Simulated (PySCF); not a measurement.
A molecule has these computed properties:

- mean static polarisability (PBE0/def2-TZVPD, PySCF; gas phase, geometry B3LYP-D3(BJ)/def2-TZVPD): 16.5 bohr³
- highest occupied level (PBE/def2-TZVPD, PySCF; gas phase, geometry B3LYP-D3(BJ)/def2-TZVPD): -5.95 eV
- highest occupied level (PBE0/def2-TZVPD, PySCF; gas phase, geometry B3LYP-D3(BJ)/def2-TZVPD): -7.33 eV
- orbital gap (PBE/def2-TZVPD, PySCF; gas phase, geometry B3LYP-D3(BJ)/def2-TZVPD): 0.93 eV
- orbital gap (PBE0/def2-TZVPD, PySCF; gas phase, geometry B3LYP-D3(BJ)/def2-TZVPD): 3.77 eV
- mean static polarisability (r2SCAN/def2-TZVPD, PySCF; gas phase, geometry B3LYP-D3(BJ)/def2-TZVPD): 16.7 bohr³
- dipole moment (PBE/def2-TZVPD, PySCF; gas phase, geometry B3LYP-D3(BJ)/def2-TZVPD): 1.73 D
- orbital gap (r2SCAN/def2-TZVPD, PySCF; gas phase, geometry B3LYP-D3(BJ)/def2-TZVPD): 1.71 eV
- highest occupied level (r2SCAN/def2-TZVPD, PySCF; gas phase, geometry B3LYP-D3(BJ)/def2-TZVPD): -6.22 eV

**Question.** To which candidate, each computed as a closed-shell singlet, do these values belong?
A) CH2 (SMILES [CH2])
B) CCl2F+ (SMILES F[C+](Cl)Cl)
C) C2H5Zn+ (SMILES C[CH2][Zn+])
D) C2H5Cd+ (SMILES C[CH2][Cd+])

**Answer.** A, CH2 (SMILES [CH2]), here in its singlet state, which lies above the triplet ground state. The others differ: CCl2F+ (SMILES F[C+](Cl)Cl) has orbital gap 3.87 eV (PBE/def2-TZVPD, PySCF; gas phase, geometry B3LYP-D3(BJ)/def2-SVP) and highest occupied level -14.91 eV (PBE/def2-TZVPD, PySCF; gas phase, geometry B3LYP-D3(BJ)/def2-SVP); C2H5Zn+ (SMILES C[CH2][Zn+]) has mean static polarisability 54.6 bohr³ (r2SCAN/def2-TZVPD, PySCF; gas phase, geometry PBE0-D3(BJ)/def2-SVP) and orbital gap 3.01 eV (PBE/def2-TZVPD, PySCF; gas phase, geometry PBE0-D3(BJ)/def2-SVP); C2H5Cd+ (SMILES C[CH2][Cd+]) has orbital gap 2.77 eV (PBE/def2-TZVPD, PySCF; gas phase, geometry B3LYP-D3(BJ)/def2-TZVP) and highest occupied level -12.16 eV (PBE/def2-TZVPD, PySCF; gas phase, geometry B3LYP-D3(BJ)/def2-TZVP).
